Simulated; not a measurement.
Job for the program: R-PBE0/def2-TZVPPD on CH2O2 (SMILES O=CO) with ghost functions. Files ending in .json are basis or fitting sets from the Basis Set Exchange.

Input:
```yaml
crystal:
  periodic: [false, false, false]
  atoms:
    - {symbol: O, position_ang: [0.35661439, -1.18325554, 3.27233677]}
    - {symbol: C, position_ang: [-0.13780018, -0.20797640, 3.76701086]}
    - {symbol: O, position_ang: [-0.59115139, 0.85925500, 3.10075834]}
    - {symbol: H, position_ang: [-0.28359508, -0.06428767, 4.84603775]}
    - {symbol: H, position_ang: [-0.45205556, 0.71099671, 2.14236349]}
basis:
  gaussian:
    orbitals: def2-TZVPPD.json
    ghost_atoms:
      - {symbol: C, position_ang: [-0.58150730, -0.24367681, -0.01598849]}
      - {symbol: C, position_ang: [0.61768397, 0.32000242, 0.07119156]}
      - {symbol: H, position_ang: [-0.80659325, -1.16662531, 0.50484006]}
      - {symbol: H, position_ang: [-1.37330316, 0.19039615, -0.61470625]}
      - {symbol: H, position_ang: [0.85552135, 1.23807526, -0.45262081]}
      - {symbol: H, position_ang: [1.40550771, -0.12684313, 0.66566728]}
hamiltonian:
  xc: {name: PBE0}
scf: {lower_state_search: off}
```

The head of its log:

```
WARN dft: RAYON_NUM_THREADS=2 ignored (pool sized by the plan → 2); use --threads N
Functional definition: PBE0
these checks for a lower state are left out or cut short: stability, starts, cluster_reference, orbital_swaps, neighbouring_geometries, increment
integrals: 0.20 GiB planned
1180 factors; their error is unknown
mean field: 1.86 GiB planned
mean field evaluation 1: about -5156.0027 eV, gradient 5.3e1 eV
mean field evaluation 2: about -5149.6711 eV, gradient 8.0e1 eV
```

Problem. Predict the final total energy.

Solution. -189.6431 hartree.
